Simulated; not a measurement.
`NC/N=C/S` + H₂S → `NCS` + `N=CS`  (substitution at a C–N bond)

Isolated molecules relaxed with PBE0-D4/def2-TZVP; ΔE leaves out vibrations. CBS: MP2 limit from def2 TZ/QZ plus the TZ coupled-cluster correction, frozen cores. This one scheme is used for every species. Functionals use def2-TZVPP. Each species was taken in one conformer, which may not be the lowest.

`NC/N=C/S`:

```xyz
11

N    -1.867   -0.929   -0.296
C    -0.674   -0.323   -0.821
N     0.491   -0.498    0.031
C     1.108    0.534    0.391
S     2.521    0.418    1.422
H    -1.716   -1.920   -0.151
H    -2.096   -0.530    0.606
H    -0.875    0.743   -1.007
H    -0.447   -0.789   -1.784
H     0.824    1.554    0.095
H     2.729    1.740    1.513
```

H₂S:

```xyz
3

S    -0.425   -0.026   -0.450
H    -0.478    0.242    0.863
H     0.902   -0.216   -0.413
```

`NCS`:

Z-matrix (Å, degrees):
```
C
S 1 1.811
N 1 1.444 2 112.7
H 1 1.097 2 107.3 3 -128.3
H 1 1.092 2 104.7 3 117.9
H 2 1.342 1 96.7 3 83.9
H 3 1.012 1 111.0 2 -65.0
H 3 1.014 1 110.4 2 175.5
```

`N=CS`:

Cartesian coordinates in Å:
```
N -0.818 -0.468 0.526
C 0.310 -0.240 0.009
S 0.691 1.227 -0.860
H -0.829 -1.377 0.984
H 1.173 -0.915 0.039
H -0.527 1.772 -0.699
```

```json
{"level": "ωB97X-V", "ΔE (kcal/mol)": "3.0"}
{"level": "HF/def2-TZVPP", "ΔE (kcal/mol)": "3.6"}
```

Problem. What does CCSD(T)/CBS give? (An estimate is asked.)

Solution. The program gave: +2.9 kcal/mol. The listed levels differ from it by 0.1, 0.7 kcal/mol.

Largest T1 diagnostic among the species: 0.014.

CCSD(T)/CBS has its own doubt, a few kJ/mol and more with outer-core shells, so smaller differences from it don't rank the levels.

Wall times of runs on species here (3 to 11 atoms): PBE0-D4/def2-TZVPP single point (4 runs), 0.25 to 2.1 s each; wB97X-V/def2-TZVPP single point (4 runs), 0.45 to 5.5 s each; PBE0-D4/def2-TZVP relaxation (4 runs), 0.6 to 20 s each; CCSD(T)/def2-TZVPP single point (4 runs), 0.3 s to 1.8 min each; PBE0-D4/def2-TZVP vibrational analysis (3 runs), 2.9 s to 2.1 min each. They ran on 2 to 4 threads of AMD EPYC 7R13 or Arm Neoverse V2 (where recorded). Some hosts were shared with other jobs. The program was a development build.
